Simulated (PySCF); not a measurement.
H$_{2}$S, triplet, at the geometry of the source list (a higher spin typed on purpose: for a closed-shell molecule this is an excited state).

The PySCF input:
```python
from pyscf import gto, scf, mp

mol = gto.M(
    atom='''
S    -0.036100    0.612300   -0.000000
H    -0.937100   -0.362400   -0.000000
H     0.973200   -0.249900    0.000000
''',
    basis='6-31g**',
    charge=0,
    spin=2,
    verbose=4,
)

mf = scf.UHF(mol)
mf.kernel()

pt = mp.MP2(mf)
pt.kernel()
print('E(MP2) = %.10f' % pt.e_tot)
```

Question: Give the number of basis functions at the level MP2/6-31G** run with PySCF.

Answer: 28

Question: What is the computed SCF-reference HOMO energy (MP2/6-31G**)?

Answer: -4.16 eV

Question: What is the computed nuclear repulsion energy (MP2/6-31G**)?

Answer: 13.0337 Eh

These values belong to the state on which the SCF converged, which isn't shown to be the lowest.
